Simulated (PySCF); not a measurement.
# CH3F (fluoromethane) at 6 levels

Aim: a comparison of 6 runs (B2PLYP/def2-TZVPP, BHLYP/def2-TZVPP, M06-2X/def2-TZVPP, PBE0/def2-TZVPP, r2SCAN/def2-TZVPP, wB97M-V/def2-TZVPP) of CH3F (fluoromethane). 

Program for the calculation: PySCF 2.14.0.

2 further runs of the same task are left out: 2 set aside as unsound or not needed.

## 1. Starting point

CH3F: 5 atoms, total charge 0, spin state singlet. As SMILES, `CF`. The C1–H4 distance was set to 1.420 Å, away from the relaxed value.

Bond lengths: C1–F2 1.376 Å, C1–H3 1.092 Å, C1–H5 1.092 Å. Angles: F2–C1–H3 109.1°, F2–C1–H5 109.1°, H3–C1–H5 109.9°. A long bond or contact: C1–H4 1.420 Å.

## 2. The energy at B2PLYP/def2-TZVPP (run 1)

File mol.xyz:

```xyz
5

C     -0.034471    -0.196017     0.241726
F      1.110329    -0.939417     0.065326
H     -0.902471    -0.855817     0.175926
H     -0.104800     0.796000    -0.772000
H     -0.003571     0.279583     1.224626
```

File input.py:

```python
from pyscf import gto, dft, mp

mol = gto.Mole()
mol.atom = 'mol.xyz'
mol.max_memory = 1860
mol.verbose = 4
mol.basis = 'def2-tzvpp'
mol.build()

mf = dft.RKS(mol)
mf.xc = '0.53*HF + 0.47*B88, 0.73*LYP'
mf.grids.level = 5
mf.conv_tol = 1e-10
mf.kernel()
if not mf.converged:
    mf = mf.newton().run(mf.mo_coeff, mf.mo_occ)

pt = mp.MP2(mf, frozen=2).run()
energy = mf.e_tot + 0.27 * pt.e_corr
print('PT2 part  %.8f' % (0.27 * pt.e_corr))
print(f'total energy: {energy:.8f} hartree')
```

Command:

```console
OMP_NUM_THREADS=1 python input.py
```

Standard output:

```text
PySCF version 2.14.0

[... 73 lines left out ...]
converged SCF energy = -139.530770717073
[... 1 line left out ...]
******** <class 'pyscf.mp.mp2.RMP2'> ********
nocc = 7, nmo = 102
frozen orbitals 2
E(RMP2) = -140.051651184734  E_corr = -0.52088046766055
E(SCS-RMP2) = -140.04998922206  E_corr = -0.519218504986492
E_corr(same-spin) = -0.12212083408404
E_corr(oppo-spin) = -0.39875963357651
PT2 part  -0.14063773
total energy: -139.67140844 hartree
```

It took 17 s on 1 thread of Arm Neoverse N1, shared host; peak memory 0.51 GiB.

## 3. A single-point energy at BHLYP/def2-TZVPP (run 2)

File calc.py:

```python
from pyscf import gto, dft

molecule = gto.M(
    atom=[
    ('C', (-0.034471, -0.196017, 0.241726)),
    ('F', (1.110329, -0.939417, 0.065326)),
    ('H', (-0.902471, -0.855817, 0.175926)),
    ('H', (-0.104800, 0.796000, -0.772000)),
    ('H', (-0.003571, 0.279583, 1.224626)),
],
    basis='def2-tzvpp',
    verbose=4,
    max_memory=1860,
)

mf = dft.RKS(molecule)
mf.xc = 'bhandhlyp'
mf.grids.level = 5
mf.conv_tol = 1e-10
mf.kernel()
if not mf.converged:
    mf = mf.newton().run(mf.mo_coeff, mf.mo_occ)

e_final = mf.e_tot
print('Final energy', e_final)
```

Command:

```console
OMP_NUM_THREADS=1 python calc.py
```

Standard output:

```text
PySCF version 2.14.0

[... 71 lines left out ...]
converged SCF energy = -139.698180888423
Final energy -139.69818088842254
```

It took 15 s on 1 thread of Arm Neoverse N1, shared host; peak memory 0.51 GiB.

Runs 3 to 5 aren't shown in full; the table further down has their settings and results.

## 4. The energy at wB97M-V/def2-TZVPP (run 6)

File job.py:

```python
from pyscf import gto, dft

mol = gto.Mole()
mol.atom = '''
C     -0.034471    -0.196017     0.241726
F      1.110329    -0.939417     0.065326
H     -0.902471    -0.855817     0.175926
H     -0.104800     0.796000    -0.772000
H     -0.003571     0.279583     1.224626
'''
mol.spin = 0
mol.basis = 'def2-tzvpp'
mol.verbose = 3
mol.max_memory = 1860
mol.build()

mf = dft.RKS(mol)
mf.xc = 'wb97m-v'
mf.nlcgrids.level = 1
mf.grids.level = 5
mf.conv_tol = 1e-10
mf.kernel()
if not mf.converged:
    mf = mf.newton().run(mf.mo_coeff, mf.mo_occ)

energy = mf.e_tot
print('E = %.10f Eh' % energy)
```

Command:

```console
OMP_NUM_THREADS=1 python job.py
```

Standard output:

```text
converged SCF energy = -139.70967414042
E = -139.7096741404 Eh
```

Run time: 64 s. Hardware: 1 thread of Arm Neoverse N1, shared host; peak memory 0.57 GiB.

## 5. Overview of the runs

| run | level | frozen core orbitals | nlc grid | energy (Eh) | dipole moment (D) | HOMO energy (eV) | LUMO energy (eV) | wall time |
| --- | --- | --- | --- | --- | --- | --- | --- | --- |
| 1 | B2PLYP/def2-TZVPP | 2 | – | -139.671408 | 1.76 | -10.70 | 1.76 | 17 s |
| 2 | BHLYP/def2-TZVPP | – | – | -139.698181 | 1.77 | -10.74 | 1.48 | 15 s |
| 3 | M06-2X/def2-TZVPP | – | – | -139.704648 | 1.70 | -10.71 | 1.57 | 35 s |
| 4 | PBE0/def2-TZVPP | – | – | -139.617558 | 1.63 | -9.23 | 0.73 | 15 s |
| 5 | r2SCAN/def2-TZVPP | – | – | -139.695868 | 1.57 | -8.01 | 0.26 | 33 s |
| 6 | wB97M-V/def2-TZVPP | – | 1 | -139.709674 | 1.64 | -11.57 | 2.46 | 64 s |

## 6. What came out

| quantity | value |
| --- | --- |
| run 6: total energy | -139.70967 Eh |
| run 6: dipole moment | 1.64 D |
| run 6: HOMO energy | -11.57 eV |
| run 6: LUMO energy | 2.46 eV |
| run 6: HOMO–LUMO gap | 14.03 eV |

In words: The dipole moment (its size) runs from 1.57 D (r2SCAN/def2-TZVPP) to 1.77 D (BHLYP/def2-TZVPP). The HOMO–LUMO gap runs from 8.27 eV (r2SCAN/def2-TZVPP) to 14.03 eV (wB97M-V/def2-TZVPP). Totals of different functionals can't be ranked against each other. All runs together took 3 min, the longest 64 s.
